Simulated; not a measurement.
What a trial cell of Ag2S3 relaxes into

Method: DFT PBE, scalar-relativistic, plane waves, PAW. Cutoff 420 eV, Γ-centred k mesh, Gaussian smearing, no spin polarisation in the final step.

Ag2S3 was placed on the tetradymite structure type (R-3m, No. 166), with Ag in place of Bi, S in place of Te, at a guessed volume.

```
Ag S
1.0
     1.86212    1.07510    8.63189
    -1.86212    1.07510    8.63189
     0.00000   -2.15020    8.63189
Ag S
2 3
Cartesian
  0.0000 0.0000 10.3583
  0.0000 0.0000 15.5374
  0.0000 0.0000 0.0000
  0.0000 0.0000 5.4251
  0.0000 0.0000 20.4705
```

Cell and atoms relax at zero pressure; the relaxation can't lower the symmetry of the start. After a coarse first stage the cell is made exact in the group found at 0.06 Å.

Formation energies are uncorrected and refer to the elements' standard structures at the same level.

Question: What does it relax into?

Answer: It keeps R-3m (No. 166). The result has the tetradymite structure. Conventional cell: a = 3.716 Å, c = 22.780 Å. Ag has 6 S at 2.57–2.65 Å; around S on Wyckoff site a (1 atom of the primitive cell) lie 6 Ag at 2.65 Å; around S on Wyckoff site c (2 atoms of the primitive cell) lie 3 Ag at 2.57 Å and 3 S at 2.72 Å.

```
Ag S
1.0
     1.85802    1.07273    7.59321
    -1.85802    1.07273    7.59321
     0.00000   -2.14546    7.59321
Ag S
2 3
Cartesian
  0.0000 0.0000 9.1445
  0.0000 0.0000 13.6351
  0.0000 0.0000 0.0000
  0.0000 0.0000 4.6293
  0.0000 0.0000 18.1503
```

Question: What are its volume, energy, density and gap?

Answer: The volume per atom is 18.16 Å³. The density is 5.70 g/cm³ and the energy over the elements is 0.23 eV/atom. The gap on the 12×12×12 mesh is 0 eV (a metal).

The final run used a 12×12×12 mesh on its 5-atom cell and 0.10 eV smearing. The k mesh leaves about 4 meV/atom of noise in metals. Symmetry constrained the relaxation, so the result can be a saddle point.

Cost: 3 runs of about 2.8 core-minutes in all, on Intel Xeon Platinum 8259CL (Skylake/Cascade Lake) (shared hosts).